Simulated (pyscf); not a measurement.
H₂B–Cl + CH₄ → BH₃ + H₃C–Cl (concerted two-bond exchange; singlet surface; B–Cl, C–H broken, B–H, C–Cl formed). Single points on ωB97X-D3(BJ)/def2-SVP structures (PySCF, gas phase). Correlated levels are frozen-core, on RHF or UHF. ΔMP2 is the change of the MP2 total energy from the triple- to the quadruple-zeta basis. Energies in kcal/mol from the separated reactants.

```
level                             barrier  reaction energy
--------------------------------  -------  ---------------
ωB97X-D3(BJ)/def2-TZVP               87.5            +41.5
r²SCAN/def2-TZVP                     81.4            +43.9
B3LYP-D3(BJ)/def2-TZVP               83.4            +42.0
PBE0-D3(BJ)/def2-TZVP                82.5            +42.8
HF/def2-TZVP                          [?]            +39.7
MP2/def2-QZVPP                       91.9            +43.2
CCSD(T)/def2-TZVPP + ΔMP2(QZVPP)      [?]              [?]
```

Task: What belongs in the gaps?

Result: 
- HF/def2-TZVP, barrier: 104.5
- CCSD(T)/def2-TZVPP + ΔMP2(QZVPP), barrier: 88.8
- CCSD(T)/def2-TZVPP + ΔMP2(QZVPP), reaction energy: +42.2

On the product side the descent ends in an adduct with a B–Cl contact, 9.4 kcal/mol under the separated species and 55.4 kcal/mol under the saddle at ωB97X-D3(BJ)/def2-TZVP. What is counted as broken (B–Cl) persists as a longer contact in the product adduct; parting that adduct is a step of its own. The same reactants have a lower exit, to H₃C–BH–Cl + H₂ (barrier +28.8 kcal/mol at ωB97M-D3(BJ), against +86.3 kcal/mol here). This is the saddle that the search found; another between the same sides may lie lower. The CCSD(T) − MP2 part came from the unnamed code, without density fitting, on the same reference.
